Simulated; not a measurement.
The same path of H$_{5}$NSi (7 atoms, charge 0, multiplicity 1) was run twice with different band settings. Lost on the way: Si1–H5. Made: N2–H5.

All numbers below come from RKS PBE0-D4/def2-SVP.

Relaxed end points:

```xyz
7
Properties=species:S:1:pos:R:3
Si 0.378 -0.002 0.127
N 0.844 -0.172 1.787
H 0.128 -0.323 2.488
H 1.574 0.428 2.155
H 1.621 -0.015 -0.702
H -0.379 1.246 -0.236
H -0.493 -1.162 -0.233
```

```xyz
7
Properties=species:S:1:pos:R:3
Si 0.174 0.424 -0.500
N 1.105 -0.096 1.262
H 0.459 -0.463 1.961
H 1.577 0.715 1.665
H 1.819 -0.804 1.090
H -0.890 1.145 0.343
H -0.570 -0.920 -0.436
```

Common settings: movable images 7; climbing image yes; spring 5.0 eV/Å²; optimiser quadratic models (default); start path through a guess of the saddle point; iteration limit 60; end points relaxed.

| run | force threshold |
| --- | --- |
| 1 | 0.05 eV/Å |
| 2 | 0.2 eV/Å |

**Question.** What does each run give, and how far can it be trusted?

**Answer.** Run 1: converged after 18 iterations, highest image 2.962 eV above the first end. Neighbouring images differ by up to 1.4 eV, so the band resolves the path poorly. A vibrational analysis at the climbing image gives one clearly imaginary mode, 1525i cm⁻¹: a first-order saddle point.
Run 2: converged after 12 iterations, highest image 2.965 eV above the first end. The threshold of 0.2 eV/Å is loose, so the images may lie well off the minimum-energy path. Neighbouring images differ by up to 1.4 eV, so the band resolves the path poorly. Another band between the same ends (7 images) ends at a top of the same energy, where a vibrational analysis finds 1 clearly imaginary mode.
The orbitals stay closed-shell, which can raise the energy where a bond breaks towards radicals; this wasn't checked here.

Wall-clock times: PBE0-D4/def2-SVP relaxation (2 runs, 7 atoms), 5.1 to 7.2 s each; PBE0-D4/def2-SVP vibrational analysis, 22 s; PBE0-D4/def2-SVP path search (2 runs, 7 atoms), 63 to 93 s each. They ran on one thread of Intel Xeon 6975P-C (Granite Rapids). Launch command: `dft run input.yaml --threads 1 --pin off --max-ram 2048MiB --backend cpu --events-out ev --progress --plain --runs-dir out`. This isn't a like-for-like benchmark. The hosts were shared, and the program was a development build.
